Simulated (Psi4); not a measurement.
# PBE/def2-SVP (Cholesky decomposition, cholesky tolerance 1e-05, sweep point 7) run of [SiPH4]− (SMILES [SiH2-]P)

What is the vertical ionisation energy of [SiPH4]− at PBE/def2-SVP (Cholesky decomposition, cholesky tolerance 1e-05, sweep point 7)? Input form: a Python script.

Program for the calculation: Psi4 1.11.

### Step 1. The system as given

The species is [SiPH4]− (6 atoms), meant as a singlet with charge -1. As SMILES, `[SiH2-]P`. Geometry: relaxed at GFN2-xTB. This is one conformer, not always the lowest.

Bond lengths: Si1–P2 2.225 Å, Si1–H3 1.503 Å, Si1–H4 1.503 Å, P2–H5 1.375 Å, P2–H6 1.375 Å. Angles: Si1–P2–H5 94.0°, Si1–P2–H6 94.1°, P2–Si1–H3 96.4°, P2–Si1–H4 96.5°, H5–P2–H6 91.3°, H3–Si1–H4 96.7°.

### Step 2. The energy at PBE/def2-SVP (Cholesky decomposition, cholesky tolerance 1e-05, sweep point 7)

run.py reads:

```python
import psi4

psi4.set_memory('1600 MB')
psi4.set_num_threads(1)
psi4.set_output_file('run.log', False)

mol = psi4.geometry("""
-1 1
Si     0.67586055    -1.92723719    -0.25061548
P     -0.67128741     2.02461478     0.25057768
H     -0.73149409    -3.02467674     1.95938143
H     -1.21335535    -2.66094225    -2.24095062
H      0.76987442     2.95825286    -1.70041336
H      1.17040188     2.62998854     1.98202035
units au
symmetry c1
""")

psi4.set_options({
    'puream': True,
    'scf_type': 'cd',
    'dft_radial_points': 99,
    'dft_spherical_points': 590,
    'cholesky_tolerance': 1e-05,
})

e_tot = psi4.energy('pbe/def2-SVP', molecule=mol)
print(f'pbe/def2-SVP energy: {e_tot:.10f} Eh')
for k, v in sorted(psi4.core.scalar_variables().items()):
    print(f'{k:45s} {v:18.10f}')
```

Run with:

```bash
python run.py
```

run.log:

```text
[...]
  Running in c1 symmetry.
[...]
  Nuclear repulsion =   83.574544059838061
[...]
  Multiplicity = 1
[...]
  Nalpha       = 17
  Nbeta        = 17
[...]
    Number of basis functions: 56
[...]
   @RKS iter   1:  -632.53813509904501   -1.12594e-01   7.96547e-03 DIIS/ADIIS
[...]
   @RKS iter   8:  -632.71253781370308   -1.42971e-08   7.32824e-07 DIIS
[...]
    Orbital Energies [Eh]
    ---------------------
    Doubly Occupied:
       1A    -76.071241     2A    -65.135261     3A     -6.090464
       4A     -4.792184     5A     -4.313162     6A     -4.310767
       7A     -4.307077     8A     -3.208186     9A     -3.206960
      10A     -3.203252    11A     -0.387643    12A     -0.223278
      13A     -0.160387    14A     -0.076033    15A     -0.064553
      16A     -0.041659    17A      0.062333
[...]
  @RKS Final Energy:  -632.71253781370308
   => Energetics <=
    Nuclear Repulsion Energy =             83.5745440598380611
    One-Electron Energy =               -1049.2609636321435573
    Two-Electron Energy =                 378.5000232360079053
    DFT Exchange-Correlation Energy =     -45.5261414774055808
    Empirical Dispersion Energy =           0.0000000000000000
    VV10 Nonlocal Energy =                  0.0000000000000000
    Total Energy =                       -632.7125378137030793
[...]
 Multipole Moments:
 ------------------------------------------------------------------------------------
     Multipole            Electronic (a.u.)      Nuclear  (a.u.)        Total (a.u.)
 ------------------------------------------------------------------------------------
 L = 1.  Multiply by 2.5417464519 to convert [e a0] to [Debye]
 Dipole X            :         -0.6793745            0.3776105           -0.3017640
 Dipole Y            :          2.4675326           -1.2645816            1.2029510
 Dipole Z            :          0.2841578           -0.1428416            0.1413162
 Magnitude           :                                                    1.2482479
[...]
```

On the terminal:

```text
pbe/def2-SVP energy: -632.7125378137 Eh
CURRENT ENERGY                                   -632.7125378137
CURRENT REFERENCE ENERGY                         -632.7125378137
DD SOLVATION ENERGY                                 0.0000000000
DFT FUNCTIONAL TOTAL ENERGY                      -632.7125378137
DFT TOTAL ENERGY                                 -632.7125378137
DFT VV10 ENERGY                                     0.0000000000
DFT XC ENERGY                                     -45.5261414774
GRID ELECTRONS ALPHA                               17.0000000544
GRID ELECTRONS BETA                                17.0000000544
GRID ELECTRONS TOTAL                               34.0000001088
NUCLEAR REPULSION ENERGY                           83.5745440598
ONE-ELECTRON ENERGY                             -1049.2609636321
PCM POLARIZATION ENERGY                             0.0000000000
PE ENERGY                                           0.0000000000
SCF ITERATION ENERGY                             -632.7125378137
SCF ITERATIONS                                      8.0000000000
SCF TOTAL ENERGY                                 -632.7125378137
TWO-ELECTRON ENERGY                               378.5000232360
XC GRID RADIAL POINTS                              99.0000000000
XC GRID SPHERICAL POINTS                          590.0000000000
XC GRID TOTAL POINTS                           333348.0000000000
```

Wall time 7.8 s (1 thread of Intel Xeon Platinum 8375C at 2.90GHz (Ice Lake), shared host); peak memory 0.7 GiB.

### Step 3. Doublet neutral SiPH4, same level

run.py reads:

```python
import psi4

psi4.set_memory(1600000000)
psi4.set_num_threads(1)
psi4.set_output_file('psi4.out', False)

m = psi4.geometry("""
0 2
Si     0.67586055    -1.92723719    -0.25061548
P     -0.67128741     2.02461478     0.25057768
H     -0.73149409    -3.02467674     1.95938143
H     -1.21335535    -2.66094225    -2.24095062
H      0.76987442     2.95825286    -1.70041336
H      1.17040188     2.62998854     1.98202035
units bohr
symmetry c1
""")

options = {'reference': 'uks', 'puream': True, 'scf_type': 'cd', 'dft_radial_points': 99, 'dft_spherical_points': 590, 'cholesky_tolerance': 1e-05, 'maxiter': 150}
psi4.set_options(options)

result, w = psi4.energy("pbe/def2-SVP", return_wfn=True)
print(f'total energy {result:.8f} hartree = {result * 27.211386:.5f} eV')
for k, v in sorted(psi4.core.scalar_variables().items()):
    print(f'{k:45s} {v:18.10f}')
```

Run with:

```bash
python run.py
```

psi4.out:

```text
[...]
  Running in c1 symmetry.
[...]
  Nuclear repulsion =   83.574544059838061
[...]
  Multiplicity = 2
[...]
  Nalpha       = 17
  Nbeta        = 16
[...]
    Number of basis functions: 56
[...]
   @UKS iter   1:  -632.58300444062672   -1.57464e-01   5.69685e-03 ADIIS/DIIS
[...]
   @UKS iter   9:  -632.66521205059178   -5.25620e-09   3.35639e-07 DIIS
[...]
   @S^2 Observed:                7.524466269E-01
[...]
    Orbital Energies [Eh]
    ---------------------
    Alpha Occupied:
       1A    -76.290360     2A    -65.405002     3A     -6.309998
       4A     -5.062088     5A     -4.531278     6A     -4.530164
       7A     -4.528634     8A     -3.479200     9A     -3.475365
      10A     -3.474905    11A     -0.603155    12A     -0.461306
      13A     -0.364638    14A     -0.293382    15A     -0.291944
      16A     -0.270393    17A     -0.202155
    Alpha Virtual:
      18A     -0.011746    19A      0.001259    20A      0.008436
      21A      0.022496    22A      0.080413    23A      0.218099
      24A      0.254584    25A      0.264092    26A      0.297524
[...]
  @UKS Final Energy:  -632.66521205059178
   => Energetics <=
    Nuclear Repulsion Energy =             83.5745440598380611
    One-Electron Energy =               -1041.5246164149837114
    Two-Electron Energy =                 370.5582113900986769
    DFT Exchange-Correlation Energy =     -45.2733510855448742
    Empirical Dispersion Energy =           0.0000000000000000
    VV10 Nonlocal Energy =                  0.0000000000000000
    Total Energy =                       -632.6652120505917765
[...]
 Multipole Moments:
 ------------------------------------------------------------------------------------
     Multipole            Electronic (a.u.)      Nuclear  (a.u.)        Total (a.u.)
 ------------------------------------------------------------------------------------
 L = 1.  Multiply by 2.5417464519 to convert [e a0] to [Debye]
 Dipole X            :          0.0045321            0.3776105            0.3821426
 Dipole Y            :          1.4508428           -1.2645816            0.1862612
 Dipole Z            :          0.1165349           -0.1428416           -0.0263068
 Magnitude           :                                                    0.4259323
[...]
```

On the terminal:

```text
total energy -632.66521205 hartree = -17215.69729 eV
CURRENT ENERGY                                   -632.6652120506
CURRENT REFERENCE ENERGY                         -632.6652120506
DD SOLVATION ENERGY                                 0.0000000000
DFT FUNCTIONAL TOTAL ENERGY                      -632.6652120506
DFT TOTAL ENERGY                                 -632.6652120506
DFT VV10 ENERGY                                     0.0000000000
DFT XC ENERGY                                     -45.2733510855
GRID ELECTRONS ALPHA                               17.0000000742
GRID ELECTRONS BETA                                16.0000000615
GRID ELECTRONS TOTAL                               33.0000001357
NUCLEAR REPULSION ENERGY                           83.5745440598
ONE-ELECTRON ENERGY                             -1041.5246164150
PCM POLARIZATION ENERGY                             0.0000000000
PE ENERGY                                           0.0000000000
SCF ITERATION ENERGY                             -632.6652120506
SCF ITERATIONS                                      9.0000000000
SCF TOTAL ENERGY                                 -632.6652120506
TWO-ELECTRON ENERGY                               370.5582113901
XC GRID RADIAL POINTS                              99.0000000000
XC GRID SPHERICAL POINTS                          590.0000000000
XC GRID TOTAL POINTS                           333348.0000000000
```

Wall time 14 s (1 thread of Intel Xeon Platinum 8375C at 2.90GHz (Ice Lake), shared host); peak memory 0.7 GiB.

### Step 4. Summary of results

Level: PBE/def2-SVP (Cholesky decomposition, cholesky tolerance 1e-05, sweep point 7).

| quantity | value |
| --- | --- |
| singlet [SiPH4]−: total energy | -632.71254 Eh |
| singlet [SiPH4]−: HOMO energy | 1.70 eV |
| singlet [SiPH4]−: LUMO energy | 5.48 eV |
| singlet [SiPH4]−: HOMO–LUMO gap (to an unbound level, set by the basis) | 3.79 eV |
| doublet neutral SiPH4: total energy | -632.66521 Eh |
| doublet neutral SiPH4: dipole moment | 1.08 D |
| doublet neutral SiPH4: HOMO energy (highest over α and β) | -5.50 eV |
| doublet neutral SiPH4: LUMO energy (lowest over α and β) | -4.14 eV |
| doublet neutral SiPH4: ⟨S²⟩ | 0.752 |
| vertical ionisation energy (to the doublet neutral) | 1.288 eV |

What this shows: The vertical ionisation energy comes to 1.29 eV (30 kcal/mol). The HOMO (singlet [SiPH4]−) lies at positive energy, 1.70 eV, as semi-local functionals often give for anions; only total energies tell whether the electron is bound.
